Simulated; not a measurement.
System: hcp Zn. Method: PBE (plane waves, PAW).

Run with plane-wave cutoff 520 eV, 30×30×14 k mesh (along the axes of the cell as run), Fermi–Dirac smearing of the program's default width, scalar-relativistic PAW data made under PBE.

Computed at the level's own relaxed cell.

Hill averages of the elastic tensor: K = 67.0 GPa, G = 41.8 GPa. Volume 15.241 Å³/atom, mean atomic mass 65.409 u.

Q: Work out the density, the sound velocities of a polycrystal and the elastic Debye temperature, and Pugh's ratio at this level.

A: ρ = 1.66054 × 65.409/15.241 = 7.126 g/cm³. v_l = √[(K + 4G/3)/ρ] = 4.150 km/s and v_t = √(G/ρ) = 2.422 km/s. The mean follows from 3/v_m³ = 1/v_l³ + 2/v_t³: v_m = 2.686 km/s. Θ_D = (ħ/k_B) v_m (6π²/V)^(1/3) = 76.38 K Å s/km × 2.686 × 1.5721 Å⁻¹ = 323 K, counting all atoms of the cell. K/G = 1.60, to be set beside Pugh's rough bound of 1.75 between brittle and ductile metals.

The program is a first-principles code.
